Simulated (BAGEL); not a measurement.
**RI-MP2/aug-cc-pVTZ (density fitting with qzvpp-jkfit) run of Cl2 (chlorine)**

Aim: the energy change on altering one bond length of Cl2 (chlorine) at RI-MP2/aug-cc-pVTZ (density fitting with qzvpp-jkfit), from 2 runs. 

The calculation is run with BAGEL 1.2.2.

4 further runs of the same task are left out: 1 that didn't finish, 3 set aside as unsound or not needed. Runs told in other sessions of the task aren't counted.

## Step 1: Starting point

The species is Cl2 (2 atoms), meant as a singlet with charge 0. SMILES: `ClCl`. The shape is that of a GFN2-xTB optimisation.

Bond lengths: Cl1–Cl2 2.016 Å.

## Step 2: The energy at RI-MP2/aug-cc-pVTZ (density fitting with qzvpp-jkfit)

Contents of mp2.json:

```json
{ "bagel" : [

{
  "title" : "molecule",
  "basis" : "aug-cc-pvtz.json",
  "df_basis" : "qzvpp-jkfit",
  "angstrom" : true,
  "geometry" : [
    { "atom" : "Cl", "xyz" : [    0.859850,   -0.286310,    0.440860 ] },
    { "atom" : "Cl", "xyz" : [   -0.859850,    0.286310,   -0.440860 ] }
  ]
},
{ "title" : "hf" },
{ "title" : "mp2", "ncore" : 10 }

]}
```

The basis set aug-cc-pVTZ is read from a file made from the Basis Set Exchange's data (not shown).

On the command line:

```bash
$ BAGEL_NUM_THREADS=1 BAGEL mp2.json > mp2.out
```

What it wrote:

```text
* using 1 threads per process

  ===============================================================
  ===============================================================

  *** Geometry ***

  { "atom" : "Cl", "xyz" : [      1.624881,     -0.541047,      0.833105 ] },
  { "atom" : "Cl", "xyz" : [     -1.624881,      0.541047,     -0.833105 ] },

  Number of auxiliary basis functions:      256

  Since a DF basis is specified, we compute 2- and 3-index integrals:
    o Being stored without compression. Storage requirement is 0.020 GB

  Number of basis functions:      100
  Number of electrons      :       34

    * METHOD: MOLECULE                             0.08

  *** RHF ***

  === Nuclear Repulsion ===
    75.8738341152

      * DIIS with orbital gradients will be used.

  === RHF iteration (aug-cc-pvtz.json) ===
      0       -918.98488178          0.00538283           0.02
      1       -918.99806296          0.00163988           0.02
      2       -918.99931483          0.00063772           0.02
      3       -918.99951308          0.00009425           0.02
      4       -918.99951762          0.00001815           0.02
      5       -918.99951787          0.00000348           0.02
      6       -918.99951788          0.00000041           0.02
      7       -918.99951788          0.00000009           0.02
      8       -918.99951788          0.00000001           0.02
      9       -918.99951788          0.00000000           0.02
    * SCF iteration converged.

    * Permanent dipole moment:
           (    0.000000,    -0.000000,     0.000000) a.u.

    * METHOD: HF                                   0.31

  *** RHF ***

  === Nuclear Repulsion ===
    75.8738341152

      * DIIS with orbital gradients will be used.

  === RHF iteration (aug-cc-pvtz.json) ===
      0       -918.99951788          0.00000000           0.02
    * SCF iteration converged.

    * Permanent dipole moment:
           (    0.000000,    -0.000000,     0.000000) a.u.

  === DF-MP2 calculation ===

    * freezing 10 orbitals
    * 3-index integral transformation done
    * assembly done

      MP2 correlation energy:   -0.3875133749      0.01

      MP2 total energy:       -919.3870312555

    * METHOD: MP2                                  0.06

  ===============================================================
```

It took 0.68 s on 1 thread of Arm Neoverse V2, shared host; peak memory 0.083 GiB.

## Step 3: The distorted shape at the same level

Contents of mp2.json:

```json
{ "bagel" : [

{
  "title" : "molecule",
  "basis" : "aug-cc-pvtz.json",
  "df_basis" : "qzvpp-jkfit",
  "angstrom" : "true",
  "geometry" : [
    { "atom" : "Cl", "xyz" : [       1.117844,      -0.372216,       0.573138 ] },
    { "atom" : "Cl", "xyz" : [      -0.859850,       0.286310,      -0.440860 ] }
  ]
},

{ "title" : "hf" },

{ "title" : "mp2", "ncore" : 10 }

]}
```

The basis set aug-cc-pVTZ is read from a file made from the Basis Set Exchange's data (not shown).

On the command line:

```bash
$ BAGEL_NUM_THREADS=1 BAGEL mp2.json > mp2.out
```

What it wrote:

```text
* using 1 threads per process

  ===============================================================
  ===============================================================

  *** Geometry ***

  { "atom" : "Cl", "xyz" : [      2.112419,     -0.703386,      1.083074 ] },
  { "atom" : "Cl", "xyz" : [     -1.624881,      0.541047,     -0.833105 ] },

  Number of auxiliary basis functions:      256

  Since a DF basis is specified, we compute 2- and 3-index integrals:
    o Being stored without compression. Storage requirement is 0.020 GB

  Number of basis functions:      100
  Number of electrons      :       34

    * METHOD: MOLECULE                             0.08

  *** RHF ***

  === Nuclear Repulsion ===
    65.9759458270

      * DIIS with orbital gradients will be used.

  === RHF iteration (aug-cc-pvtz.json) ===
      0       -918.95583858          0.00469003           0.03
      1       -918.96762945          0.00133901           0.03
      2       -918.96867447          0.00053707           0.03
      3       -918.96881000          0.00008017           0.03
      4       -918.96881364          0.00001612           0.03
      5       -918.96881382          0.00000319           0.03
      6       -918.96881384          0.00000042           0.03
      7       -918.96881384          0.00000010           0.03
      8       -918.96881384          0.00000002           0.03
      9       -918.96881384          0.00000001           0.03
    * SCF iteration converged.

    * Permanent dipole moment:
           (    0.000000,    -0.000000,     0.000000) a.u.

    * METHOD: HF                                   0.35

  *** RHF ***

  === Nuclear Repulsion ===
    65.9759458270

      * DIIS with orbital gradients will be used.

  === RHF iteration (aug-cc-pvtz.json) ===
      0       -918.96881384          0.00000000           0.03
    * SCF iteration converged.

    * Permanent dipole moment:
           (    0.000000,    -0.000000,     0.000000) a.u.

  === DF-MP2 calculation ===

    * freezing 10 orbitals
    * 3-index integral transformation done
    * assembly done

      MP2 correlation energy:   -0.3937386905      0.01

      MP2 total energy:       -919.3625525260

    * METHOD: MP2                                  0.07

  ===============================================================
```

Run time: 0.76 s. Hardware: 1 thread of Arm Neoverse V2, shared host; peak memory 0.14 GiB.

## Step 4: Results

Level: RI-MP2/aug-cc-pVTZ (density fitting with qzvpp-jkfit), 10 core orbitals frozen.

| quantity | value |
| --- | --- |
| first shape: total energy | -919.38703 Eh |
| first shape: correlation energy (10 core orbitals frozen) | -387.5 mEh |
| distorted shape: total energy | -919.36255 Eh |
| distorted shape: correlation energy (10 core orbitals frozen) | -393.7 mEh |
| energy change with the Cl1–Cl2 bond stretched from 2.016 to 2.318 Å | 0.666 eV |

What this shows: With the Cl1–Cl2 bond stretched from 2.016 to 2.318 Å the energy rises by 0.67 eV (64.3 kJ/mol). The first shape isn't relaxed at this level, so the change isn't measured from a minimum.
